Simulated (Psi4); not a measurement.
# SiH2O (oxosilane): OMP2/def2-TZVPP (density fitting for correlation)

What is the vertical ionisation energy of SiH2O (oxosilane) at OMP2/def2-TZVPP (density fitting for correlation)? 

Program for the calculation: Psi4 1.11.

1 further run of the same task is left out (set aside as unsound or not needed).

## (1) The molecule

SiH2O: 4 atoms, total charge 0, spin state singlet. SMILES: `O=[SiH2]`. The shape is that of a PBE0-D4/def2-TZVP optimisation.

Bond lengths: O1–Si2 1.516 Å, Si2–H3 1.485 Å, Si2–H4 1.486 Å. Angles: O1–Si2–H3 124.0°, O1–Si2–H4 124.0°, H3–Si2–H4 111.9°.

## (2) The energy at OMP2/def2-TZVPP (density fitting for correlation)

File input.dat:

```
memory 2200 MB

molecule {
  O
  Si 1 1.515752
  H 2 1.485479 1 124.04596
  H 2 1.485583 3 111.91136 1 -179.99635
  symmetry c1
  no_reorient
  no_com
}

set {
  basis def2-TZVPP
  puream true
  e_convergence 1e-09
  d_convergence 1e-08
  scf_type pk
  num_frozen_docc 6
}

energy_value, wavefunction = energy('omp2', return_wfn=True)
```

Started as:

```sh
$ psi4 input.dat output.dat -n 1
```

output.dat, shortened:

```text
[...]
  Running in c1 symmetry.
[...]
  Nuclear repulsion =   52.484779902490381
[...]
  Multiplicity = 1
[...]
  Nalpha       = 12
  Nbeta        = 12
[...]
    Number of basis functions: 101
[...]
   @RHF iter   1:  -364.82811270278233   -7.08076e-01   6.07018e-03 DIIS/ADIIS
[...]
   @RHF iter  11:  -364.98586162721614   -2.10321e-12   2.96335e-09 DIIS
[...]
    Orbital Energies [Eh]
    ---------------------
    Doubly Occupied:
       1A    -68.823242     2A    -20.509353     3A     -6.171754
       4A     -4.279985     5A     -4.276399     6A     -4.276297
       7A     -1.245031     8A     -0.700822     9A     -0.550978
      10A     -0.523340    11A     -0.454242    12A     -0.443132
[...]
  @RHF Final Energy:  -364.98586162721614
   => Energetics <=
    Nuclear Repulsion Energy =             52.4847799024903807
    One-Electron Energy =                -610.4321357778860602
    Two-Electron Energy =                 192.9614942481796049
    Total Energy =                       -364.9858616272160816
[...]
 Multipole Moments:
 ------------------------------------------------------------------------------------
     Multipole            Electronic (a.u.)      Nuclear  (a.u.)        Total (a.u.)
 ------------------------------------------------------------------------------------
 L = 1.  Multiply by 2.5417464519 to convert [e a0] to [Debye]
 Dipole X            :         -0.0001060            0.0000787           -0.0000273
 Dipole Y            :         -0.0001905            0.0001198           -0.0000707
 Dipole Z            :         -0.7614809            2.4851800            1.7236991
 Magnitude           :                                                    1.7236991
[...]
	Warning: cc_lambda option is changed to TRUE
	For this residual convergence, default PCG convergence is:     1.00e-07
[...]
	DF-MP2 Total Energy (a.u.)         :  -365.34637483106576
[...]
	DF-MP2 Total Energy (a.u.)         :  -365.35471973819563
[...]
	DF-OMP2 Total Energy (a.u.)        :  -365.35471973817937
[...]
```

Run time: 15 s. Hardware: 1 thread of Intel Xeon Platinum 8488C (Sapphire Rapids), shared host; peak memory 0.39 GiB.

## (3) The doublet cation at the same level

File h2osi.inp:

```
memory 2200 mb

molecule mol {
  1 2
  O     -0.283200     0.413500     1.469500
  Si    -0.006700     0.009800     0.034900
  H      0.439900    -1.346000    -0.376200
  H     -0.150000     0.922700    -1.128300
  symmetry c1
  no_reorient
  no_com
}

set basis def2-TZVPP
set reference uhf
set puream true
set e_convergence 1e-09
set d_convergence 1e-08
set scf_type pk
set num_frozen_docc 6
set maxiter 100

e, wfn = energy("omp2", return_wfn=True)
```

Started as:

```sh
$ psi4 -i h2osi.inp -o h2osi.out -n 1
```

h2osi.out, shortened:

```text
[...]
  Running in c1 symmetry.
[...]
  Nuclear repulsion =   52.484789994440838
[...]
  Multiplicity = 2
[...]
  Nalpha       = 12
  Nbeta        = 11
[...]
    Number of basis functions: 101
[...]
   @UHF iter   1:  -364.36557451051874   -2.45538e-01   5.80973e-03 ADIIS/DIIS
[...]
   @UHF iter  16:  -364.65674599574328   -1.32445e-11   7.53975e-09 DIIS
[...]
   @S^2 Observed:                7.603688593E-01
[...]
  @UHF Final Energy:  -364.65674599574328
   => Energetics <=
    Nuclear Repulsion Energy =             52.4847899944408383
    One-Electron Energy =                -602.5331818965448747
    Two-Electron Energy =                 185.3916459063607931
    Total Energy =                       -364.6567459957432789
  UHF NO Occupations:
  HONO-2 :   10  A 1.9982821
  HONO-1 :   11  A 1.9981520
[...]
 Multipole Moments:
 ------------------------------------------------------------------------------------
     Multipole            Electronic (a.u.)      Nuclear  (a.u.)        Total (a.u.)
 ------------------------------------------------------------------------------------
 L = 1.  Multiply by 2.5417464519 to convert [e a0] to [Debye]
 Dipole X            :          3.9641399           -3.9107882            0.0533517
 Dipole Y            :         -5.7883985            5.7105634           -0.0778351
 Dipole Z            :        -20.5722580           20.2958476           -0.2764104
 Magnitude           :                                                    0.2920744
[...]
	Warning: cc_lambda option is changed to TRUE
	For this residual convergence, default PCG convergence is:     1.00e-07
[...]
	DF-SCS-MP2 Total Energy (a.u.)     :  -364.93985844579640
	DF-SOS-MP2 Total Energy (a.u.)     :  -364.94286406802939
[...]
	DF-SCS-OMP2 Total Energy (a.u.)    :  -364.94463389904712
	DF-SOS-OMP2 Total Energy (a.u.)    :  -364.92241737465508
	DF-SCS(N)-OMP2 Total Energy (a.u.) :  -364.75582446665726
[...]
	DF-OMP2 Total Energy (a.u.)        :  -364.94175092195468
[...]
```

Wall time 37 s (1 thread of Intel Xeon Platinum 8488C (Sapphire Rapids), shared host); peak memory 0.4 GiB.

## (4) Outcome

At OMP2/def2-TZVPP (density fitting for correlation), 6 core orbitals frozen:

| quantity | value |
| --- | --- |
| singlet SiH2O: total energy | -365.35472 Eh |
| singlet SiH2O: HOMO energy (Hartree–Fock orbitals) | -12.06 eV |
| singlet SiH2O: LUMO energy (Hartree–Fock orbitals) | 0.97 eV |
| singlet SiH2O: HOMO–LUMO gap (Hartree–Fock orbitals) | 13.02 eV |
| singlet SiH2O: correlation energy (6 core orbitals frozen) | -368.9 mEh |
| doublet cation: total energy | -364.94175 Eh |
| doublet cation: HOMO energy (Hartree–Fock orbitals) (highest over α and β) | -20.98 eV |
| doublet cation: LUMO energy (Hartree–Fock orbitals) (lowest over α and β) | -6.70 eV |
| doublet cation: correlation energy (6 core orbitals frozen) | -285.0 mEh |
| doublet cation: ⟨S²⟩ of the reference determinant | 0.760 |
| vertical ionisation energy (to the doublet cation) | 11.237 eV |

**Reading.** Removing an electron at fixed nuclei costs 11.24 eV (259 kcal/mol).
